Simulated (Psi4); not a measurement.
# CH4O2 (methanediol) at CAM-B3LYP/aug-cc-pVDZ

What is the vertical ionisation energy of CH4O2 (methanediol) at CAM-B3LYP/aug-cc-pVDZ? 

The calculation is run with Psi4 1.11.

### 1 The structure to begin with

CH4O2 has 7 atoms, charge 0, and is taken as a singlet. SMILES: `OCO`. Geometry: relaxed at PBE0-D4/def2-TZVP. This is one conformer, not always the lowest.

Bond lengths: O1–C2 1.396 Å, C2–O3 1.396 Å, O1–H4 0.962 Å, C2–H5 1.095 Å, C2–H6 1.095 Å, O3–H7 0.962 Å. Angles: O1–C2–O3 112.9°, O1–C2–H5 112.0°, O1–C2–H6 105.2°, O3–C2–H5 105.2°, O3–C2–H6 112.0°, C2–O1–H4 107.9°, C2–O3–H7 107.9°, H5–C2–H6 109.5°.

### 2 The energy at CAM-B3LYP/aug-cc-pVDZ

ch4o2.xyz

```xyz
7
CH4O2
O     -1.036860     0.556710     0.316610
C     -0.087300    -0.397120    -0.055620
O      1.190480     0.142040    -0.218750
H     -1.091740     1.210200    -0.387450
H     -0.328420    -0.862350    -1.017040
H     -0.114970    -1.154590     0.734550
H      1.468830     0.505120     0.627690
```

run.py

```python
import numpy as np
from ase.calculators.psi4 import Psi4
from ase.io import read

mol = read('ch4o2.xyz')
calc = Psi4(atoms=mol, method='cam-b3lyp', basis='aug-cc-pVDZ', memory='2200MB', num_threads=1, charge=0, multiplicity=1, label='calc')
calc.psi4.set_options({'puream': True, 'e_convergence': 1e-09, 'd_convergence': 1e-08, 'scf_type': 'pk', 'dft_radial_points': 99, 'dft_spherical_points': 590})
mol.calc = calc

print(f'energy: {mol.get_potential_energy():.6f} eV')
```

On the command line:

```
$ python run.py
```

calc.dat:

```text
[...]
  Running in c1 symmetry.
[...]
  Nuclear repulsion =   81.844903172971939
[...]
  Multiplicity = 1
[...]
  Nalpha       = 13
  Nbeta        = 13
[...]
    Number of basis functions: 105
[...]
   @RKS iter   1:  -190.69967845684255   -3.56129e-01   6.89458e-03 DIIS/ADIIS
[...]
   @RKS iter  11:  -190.91281124991895   -8.81073e-13   4.18386e-09 DIIS
[...]
    Orbital Energies [Eh]
    ---------------------
    Doubly Occupied:
       1A    -19.237574     2A    -19.237573     3A    -10.359673
       4A     -1.162211     5A     -1.093054     6A     -0.762824
       7A     -0.643132     8A     -0.556237     9A     -0.541001
      10A     -0.497527    11A     -0.403985    12A     -0.393752
      13A     -0.363372
[...]
  @RKS Final Energy:  -190.91281124991895
   => Energetics <=
    Nuclear Repulsion Energy =             81.8449031729719394
    One-Electron Energy =                -422.9719999399983408
    Two-Electron Energy =                 167.8119119583372196
    DFT Exchange-Correlation Energy =     -17.5976264412297709
    Empirical Dispersion Energy =           0.0000000000000000
    VV10 Nonlocal Energy =                  0.0000000000000000
    Total Energy =                       -190.9128112499189456
[...]
 Multipole Moments:
 ------------------------------------------------------------------------------------
     Multipole            Electronic (a.u.)      Nuclear  (a.u.)        Total (a.u.)
 ------------------------------------------------------------------------------------
 L = 1.  Multiply by 2.5417464519 to convert [e a0] to [Debye]
 Dipole X            :          0.1743356           -0.1665352            0.0078004
 Dipole Y            :          0.7930583           -0.7575102            0.0355481
 Dipole Z            :          0.1110745           -0.1060932            0.0049813
 Magnitude           :                                                    0.0367332
[...]
```

Standard output:

```text
energy: -5195.002204 eV
```

Wall time 19 s (1 thread of Intel Xeon 6975P-C (Granite Rapids), shared host); peak memory 1.2 GiB.

### 3 The doublet cation, same level

run.py

```python
import psi4

psi4.set_memory('2200 MB')
psi4.set_num_threads(1)
psi4.core.set_output_file('output.dat', False)

mol = psi4.geometry("""
1 2
O     -1.036860     0.556710     0.316610
C     -0.087300    -0.397120    -0.055620
O      1.190480     0.142040    -0.218750
H     -1.091740     1.210200    -0.387450
H     -0.328420    -0.862350    -1.017040
H     -0.114970    -1.154590     0.734550
H      1.468830     0.505120     0.627690
symmetry c1
""")

options = {'basis': 'aug-cc-pVDZ', 'reference': 'uks', 'puream': True, 'e_convergence': 1e-09, 'd_convergence': 1e-08, 'scf_type': 'pk', 'dft_radial_points': 99, 'dft_spherical_points': 590, 'maxiter': 100}
psi4.set_options(options)

energy_value, wavefunction = psi4.energy('CAM-B3LYP', return_wfn=True)
print(f'CAM-B3LYP energy: {energy_value:.10f} Eh')
```

On the command line:

```
$ python run.py
```

output.dat:

```text
[...]
  Running in c1 symmetry.
[...]
  Nuclear repulsion =   81.844903172971939
[...]
  Multiplicity = 2
[...]
  Nalpha       = 13
  Nbeta        = 12
[...]
    Number of basis functions: 105
[...]
   @UKS iter   1:  -190.39207103002909   -4.85220e-02   4.73550e-03 ADIIS/DIIS
[...]
   @UKS iter  15:  -190.50107912581024   -3.29408e-11   9.28868e-09 DIIS
[...]
   @S^2 Observed:                7.586225972E-01
[...]
    Orbital Energies [Eh]
    ---------------------
    Alpha Occupied:
       1A    -19.594325     2A    -19.594322     3A    -10.652571
       4A     -1.496796     5A     -1.430731     6A     -1.067346
       7A     -0.956478     8A     -0.871487     9A     -0.850646
      10A     -0.816541    11A     -0.730816    12A     -0.730810
      13A     -0.696326
    Alpha Virtual:
      14A     -0.176928    15A     -0.151390    16A     -0.124509
      17A     -0.108001    18A     -0.075070    19A     -0.073339
      20A     -0.041004    21A     -0.040665    22A     -0.028464
      23A     -0.019212    24A     -0.009542    25A     -0.007765
[...]
  @UKS Final Energy:  -190.50107912581024
   => Energetics <=
    Nuclear Repulsion Energy =             81.8449031729719394
    One-Electron Energy =                -414.8188035296190037
    Two-Electron Energy =                 159.8270587321911478
    DFT Exchange-Correlation Energy =     -17.3542375013543193
    Empirical Dispersion Energy =           0.0000000000000000
    VV10 Nonlocal Energy =                  0.0000000000000000
    Total Energy =                       -190.5010791258102358
[...]
 Multipole Moments:
 ------------------------------------------------------------------------------------
     Multipole            Electronic (a.u.)      Nuclear  (a.u.)        Total (a.u.)
 ------------------------------------------------------------------------------------
 L = 1.  Multiply by 2.5417464519 to convert [e a0] to [Debye]
 Dipole X            :          0.1629604           -0.1665352           -0.0035748
 Dipole Y            :          0.7412203           -0.7575102           -0.0162899
 Dipole Z            :          0.1038102           -0.1060932           -0.0022830
 Magnitude           :                                                    0.0168330
[...]
```

Standard output:

```text
CAM-B3LYP energy: -190.5010791258 Eh
```

It took 33 s on 1 thread of Intel Xeon 6975P-C (Granite Rapids), shared host; peak memory 1.2 GiB.

### 4 Summary of results

Level: CAM-B3LYP/aug-cc-pVDZ.

| quantity | value |
| --- | --- |
| singlet CH4O2: total energy | -190.91281 Eh |
| singlet CH4O2: dipole moment | 0.09 D |
| singlet CH4O2: HOMO energy | -9.89 eV |
| singlet CH4O2: LUMO energy | 0.26 eV |
| singlet CH4O2: HOMO–LUMO gap | 10.15 eV |
| doublet cation: total energy | -190.50108 Eh |
| doublet cation: HOMO energy (highest over α and β) | -17.88 eV |
| doublet cation: LUMO energy (lowest over α and β) | -12.57 eV |
| doublet cation: ⟨S²⟩ | 0.759 |
| vertical ionisation energy (to the doublet cation) | 11.204 eV |

In words: The vertical ionisation energy comes to 11.20 eV (1081 kJ/mol). −ε(HOMO) before ionisation, 9.89 eV, is 1.32 eV below this ionisation energy.
